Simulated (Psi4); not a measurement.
**UPBE/def2-TZVPD (sweep point 5) run of O2 (oxygen)**

Aim: the vertical ionisation energy of O2 (oxygen) at UPBE/def2-TZVPD (sweep point 5), from 2 runs. Input form: a Python script.

The calculation is run with Psi4 1.11.

4 further runs of the same task are left out: 4 set aside as unsound or not needed.

### Step 1. The system as given

The species is O2 (2 atoms), meant as a triplet with charge 0. SMILES: `O=O`. Geometry: relaxed at GFN2-xTB.

Bond lengths: O1–O2 1.210 Å.

### Step 2. The energy at UPBE/def2-TZVPD (sweep point 5)

The input, o2.py:

```python
import psi4

psi4.set_memory('1600 MB')
psi4.set_num_threads(1)
psi4.set_output_file('o2.out', False)

mol = psi4.geometry("""
0 3
O      0.97685613    -0.31603780     0.50313958
O     -0.97685613     0.31603780    -0.50313958
units bohr
symmetry c1
""")

psi4.set_options({
    'basis': 'def2-TZVPD',
    'reference': 'uks',
    'puream': True,
    'scf_type': 'pk',
    'dft_radial_points': 75,
    'dft_spherical_points': 302,
    'maxiter': 150,
})

result, w = psi4.energy("pbe", return_wfn=True)
print('E =', round(result, 9))
for k, v in sorted(psi4.core.scalar_variables().items()):
    print(f'{k:45s} {v:18.10f}')
```

On the command line:

```console
$ python o2.py
```

o2.out:

```text
[...]
  Running in c1 symmetry.
[...]
  Nuclear repulsion =   27.987630427800006
[...]
  Multiplicity = 3
[...]
  Nalpha       = 9
  Nbeta        = 7
[...]
    Number of basis functions: 80
[...]
   @UKS iter   1:  -150.22230791218834   -2.59865e-01   3.58856e-03 DIIS/ADIIS
[...]
   @UKS iter   6:  -150.25006661660601   -6.25353e-08   5.77562e-07 DIIS
[...]
   @S^2 Observed:                2.004568412E+00
[...]
    Orbital Energies [Eh]
    ---------------------
    Alpha Occupied:
       1A    -18.904631     2A    -18.904610     3A     -1.208316
       4A     -0.753852     5A     -0.498555     6A     -0.497466
       7A     -0.497466     8A     -0.251316     9A     -0.251316
    Alpha Virtual:
      10A      0.031670    11A      0.035217    12A      0.061121
      13A      0.061121    14A      0.109883    15A      0.115389
      16A      0.115389    17A      0.146370    18A      0.253032
      19A      0.285078    20A      0.285078    21A      0.386670
      22A      0.433749    23A      0.435901    24A      0.435901
      25A      0.440874    26A      0.440874    27A      0.458816
[...]
  @UKS Final Energy:  -150.25006661660601
   => Energetics <=
    Nuclear Repulsion Energy =             27.9876304278000063
    One-Electron Energy =                -261.7155147392008985
    Two-Electron Energy =                 100.3631202345443967
    DFT Exchange-Correlation Energy =     -16.8853025397495209
    Empirical Dispersion Energy =           0.0000000000000000
    VV10 Nonlocal Energy =                  0.0000000000000000
    Total Energy =                       -150.2500666166060057
[...]
 Multipole Moments:
 ------------------------------------------------------------------------------------
     Multipole            Electronic (a.u.)      Nuclear  (a.u.)        Total (a.u.)
 ------------------------------------------------------------------------------------
 L = 1.  Multiply by 2.5417464519 to convert [e a0] to [Debye]
 Dipole X            :          0.0000000            0.0000000            0.0000000
 Dipole Y            :         -0.0000000            0.0000000           -0.0000000
 Dipole Z            :          0.0000000            0.0000000            0.0000000
 Magnitude           :                                                    0.0000000
[...]
```

On the terminal:

```text
E = -150.250066617
CURRENT ENERGY                                   -150.2500666166
CURRENT REFERENCE ENERGY                         -150.2500666166
DD SOLVATION ENERGY                                 0.0000000000
DFT FUNCTIONAL TOTAL ENERGY                      -150.2500666166
DFT TOTAL ENERGY                                 -150.2500666166
DFT VV10 ENERGY                                     0.0000000000
DFT XC ENERGY                                     -16.8853025397
GRID ELECTRONS ALPHA                                8.9999995490
GRID ELECTRONS BETA                                 6.9999999452
GRID ELECTRONS TOTAL                               15.9999994943
NUCLEAR REPULSION ENERGY                           27.9876304278
ONE-ELECTRON ENERGY                              -261.7155147392
PCM POLARIZATION ENERGY                             0.0000000000
PE ENERGY                                           0.0000000000
SCF ITERATION ENERGY                             -150.2500666166
SCF ITERATIONS                                      6.0000000000
SCF TOTAL ENERGY                                 -150.2500666166
TWO-ELECTRON ENERGY                               100.3631202345
XC GRID RADIAL POINTS                              75.0000000000
XC GRID SPHERICAL POINTS                          302.0000000000
XC GRID TOTAL POINTS                            44642.0000000000
```

Run time: 3.9 s. Hardware: 1 thread of AMD EPYC 7B13 (Zen 3), shared host; peak memory 0.37 GiB.

### Step 3. The doublet cation, same level

The input, job.py:

```python
import psi4

psi4.set_memory(1600000000)
psi4.set_num_threads(1)
psi4.core.set_output_file('run.log', False)

molecule = psi4.geometry("""
1 2
O      0.97685613    -0.31603780     0.50313958
O     -0.97685613     0.31603780    -0.50313958
units bohr
symmetry c1
""")

options = {'basis': 'def2-TZVPD', 'reference': 'uks', 'puream': True, 'scf_type': 'pk', 'dft_radial_points': 75, 'dft_spherical_points': 302, 'maxiter': 150}
psi4.set_options(options)

result = psi4.energy("pbe", molecule=molecule)
print(f'total energy {result:.8f} hartree = {result * 27.211386:.5f} eV')
for k, v in sorted(psi4.core.scalar_variables().items()):
    print(f'{k:45s} {v:18.10f}')
```

On the command line:

```console
$ python job.py
```

run.log:

```text
[...]
  Running in c1 symmetry.
[...]
  Nuclear repulsion =   27.987630427800006
[...]
  Multiplicity = 2
[...]
  Nalpha       = 8
  Nbeta        = 7
[...]
    Number of basis functions: 80
[...]
   @UKS iter   1:  -149.76927686391554    1.93166e-01   2.56452e-03 DIIS/ADIIS
[...]
   @UKS iter   6:  -149.78817569636078   -1.75293e-07   1.93924e-07 DIIS
[...]
   @S^2 Observed:                7.514965040E-01
[...]
    Orbital Energies [Eh]
    ---------------------
    Alpha Occupied:
       1A    -19.420471     2A    -19.420447     3A     -1.666638
       4A     -1.186361     5A     -0.933315     6A     -0.933159
       7A     -0.929401     8A     -0.688528
    Alpha Virtual:
       9A     -0.678846    10A     -0.299813    11A     -0.201733
      12A     -0.139141    13A     -0.138953    14A     -0.120928
      15A     -0.074341    16A     -0.053840    17A     -0.051761
      18A      0.010783    19A      0.011241    20A      0.050985
      21A      0.154071    22A      0.181628    23A      0.183604
      24A      0.201045    25A      0.206140    26A      0.208314
[...]
  @UKS Final Energy:  -149.78817569636078
   => Energetics <=
    Nuclear Repulsion Energy =             27.9876304278000063
    One-Electron Energy =                -254.3333662020020256
    Two-Electron Energy =                  92.9598510313397952
    DFT Exchange-Correlation Energy =     -16.4022909534985573
    Empirical Dispersion Energy =           0.0000000000000000
    VV10 Nonlocal Energy =                  0.0000000000000000
    Total Energy =                       -149.7881756963607813
[...]
 Multipole Moments:
 ------------------------------------------------------------------------------------
     Multipole            Electronic (a.u.)      Nuclear  (a.u.)        Total (a.u.)
 ------------------------------------------------------------------------------------
 L = 1.  Multiply by 2.5417464519 to convert [e a0] to [Debye]
 Dipole X            :         -0.0000000            0.0000000           -0.0000000
 Dipole Y            :         -0.0000000            0.0000000           -0.0000000
 Dipole Z            :          0.0000000            0.0000000            0.0000000
 Magnitude           :                                                    0.0000000
[...]
```

On the terminal:

```text
total energy -149.78817570 hartree = -4075.94387 eV
CURRENT ENERGY                                   -149.7881756964
CURRENT REFERENCE ENERGY                         -149.7881756964
DD SOLVATION ENERGY                                 0.0000000000
DFT FUNCTIONAL TOTAL ENERGY                      -149.7881756964
DFT TOTAL ENERGY                                 -149.7881756964
DFT VV10 ENERGY                                     0.0000000000
DFT XC ENERGY                                     -16.4022909535
GRID ELECTRONS ALPHA                                7.9999997047
GRID ELECTRONS BETA                                 6.9999999218
GRID ELECTRONS TOTAL                               14.9999996265
NUCLEAR REPULSION ENERGY                           27.9876304278
ONE-ELECTRON ENERGY                              -254.3333662020
PCM POLARIZATION ENERGY                             0.0000000000
PE ENERGY                                           0.0000000000
SCF ITERATION ENERGY                             -149.7881756964
SCF ITERATIONS                                      6.0000000000
SCF TOTAL ENERGY                                 -149.7881756964
TWO-ELECTRON ENERGY                                92.9598510313
XC GRID RADIAL POINTS                              75.0000000000
XC GRID SPHERICAL POINTS                          302.0000000000
XC GRID TOTAL POINTS                            44642.0000000000
```

Wall time 4.2 s (1 thread of AMD EPYC 7B13 (Zen 3), shared host); peak memory 0.37 GiB.

### Step 4. Results

Level: UPBE/def2-TZVPD (sweep point 5).

```
                                          quantity          value
                          triplet O2: total energy  -150.25007 Eh
                         triplet O2: dipole moment         0.00 D
    triplet O2: HOMO energy (highest over α and β)       -6.84 eV
     triplet O2: LUMO energy (lowest over α and β)       -4.53 eV
                                  triplet O2: ⟨S²⟩          2.005
                      doublet cation: total energy  -149.78818 Eh
doublet cation: HOMO energy (highest over α and β)      -18.74 eV
 doublet cation: LUMO energy (lowest over α and β)      -18.47 eV
                              doublet cation: ⟨S²⟩          0.751
vertical ionisation energy (to the doublet cation)      12.569 eV
```

What this shows: Removing an electron at fixed nuclei costs 12.57 eV (1213 kJ/mol).
